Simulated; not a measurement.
PBE against FCI for methane, multiplicity 1. Each level is taken at its own relaxed geometries (where no basis is named, 6-31G* (Cartesian d); correlated levels with the program's default frozen cores; DFT functionals carry a dispersion term only where D3 is named).

The structure compared is the lowest at FCI among those that both levels reach and that pass the checks made (modes over 15 cm⁻¹, clear bonding, no singlet with degenerate open orbitals and, where defined, T1 under 0.022 for singlets or 0.03 for open shells and <S²> within 0.1 of the pure value). Its geometry at PBE:

```xyz
5

C      0.0000     0.0000     0.0000
H     -0.6875    -0.2274    -0.8284
H      0.1716     1.0858     0.0466
H     -0.4418    -0.3425     0.9477
H      0.9576    -0.5160    -0.1659
```
Charge 0, spin multiplicity 1.

| quantity | HF | PBE | B3LYP (VWN5) | MP2 | CCSD(T) | FCI |
|---|---|---|---|---|---|---|
| mean C–H bond (Å) | 1.084 | 1.100 | 1.094 | 1.090 | 1.095 | ___ |
| highest mode (cm⁻¹) | 3301 | 3114 | 3160 | 3248 | 3176 | ___ |
| harmonic zero-point energy (kcal/mol) | 29.98 | 27.74 | 28.35 | 29.08 | 28.53 | ___ |

Question: Estimate the withheld FCI values from the levels shown.

Answer: 
- mean C–H bond (Å), FCI: 1.095
- highest mode (cm⁻¹), FCI: 3174
- harmonic zero-point energy (kcal/mol), FCI: 28.52

PBE − FCI: mean C–H bond (Å) +0.005; highest mode (cm⁻¹) -60; harmonic zero-point energy (kcal/mol) -0.78.

The ab initio and DFT runs are restricted. FCI started from a stationary point reached with frozen-core CCSD(T)/6-31G*. Only some starts were tried; other isomers or loose complexes may lie lower. Modes are matched by rank, not by symmetry. 

Full CI is exact within this basis and frozen core, and small bases are far from the limit. Differences are taken before rounding.
FCI: Full CI is exact only within this basis and frozen core, and gives the lowest state of the symmetry of its starting determinant.
Bonds are judged by distance (1.2 times the sum of covalent radii, 1.32 for bridging hydrogen, 1.5 where pieces are held stiffly; atoms across a flat four-ring of two O, N, S or halogen bridges, and doubly bridged s-block atoms, are not joined).
